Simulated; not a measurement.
Program: an electronic-structure code.

The input (input.yaml):

```yaml
crystal:
  periodic: [false, false, false]
  atoms:
    - { symbol: C, position_ang: [-0.725377, 1.042559, -0.514406] }
    - { symbol: S, position_ang: [-0.70341, -0.048987, 0.955413] }
    - { symbol: Si, position_ang: [0.867695, -1.298787, 0.68087] }
    - { symbol: H, position_ang: [-1.67652, 0.8544, -1.031155] }
    - { symbol: H, position_ang: [0.124163, 0.865072, -1.186062] }
    - { symbol: H, position_ang: [-0.701633, 2.07142, -0.129508] }
    - { symbol: H, position_ang: [1.719788, -1.194126, -0.525143] }
    - { symbol: H, position_ang: [1.095295, -2.291541, 1.749991] }
total_charge: 1
basis:
  gaussian: { orbitals: def2-SVP }
hamiltonian:
  xc: pbe0
  dispersion: d4
neb:
  order_check: false
  images: 5
  f_tol: 0.05
  max_iterations: 8
  final_atoms:
    - { symbol: C, position_ang: [-0.725377, 1.042559, -0.514406] }
    - { symbol: S, position_ang: [-0.70341, -0.048987, 0.955413] }
    - { symbol: Si, position_ang: [0.867695, -1.298787, 0.68087] }
    - { symbol: H, position_ang: [-1.67652, 0.8544, -1.031155] }
    - { symbol: H, position_ang: [0.124163, 0.865072, -1.186062] }
    - { symbol: H, position_ang: [-0.701633, 2.07142, -0.129508] }
    - { symbol: H, position_ang: [1.719788, -1.194126, -0.525143] }
    - { symbol: H, position_ang: [1.095295, -2.291541, 1.749991] }
  initial_path: idpp
```

Command:

```bash
$ dft run input.yaml --threads 1 --pin off --max-ram 2048MiB --backend cpu --events-out ev --progress --plain --runs-dir out
```

Task: Does this input run?

Result: The program refused the input.

```
Error: invalid value for `neb.final_atoms`: is identical to crystal.atoms — the two endpoints must differ for a path to exist
```

Run time: the PBE0-D4/def2-SVP path search behind this (8 atoms in its input) lasted 0.01 s of wall time on one thread of Intel Xeon 6975P-C (Granite Rapids). The host was shared, and the program was a development build.
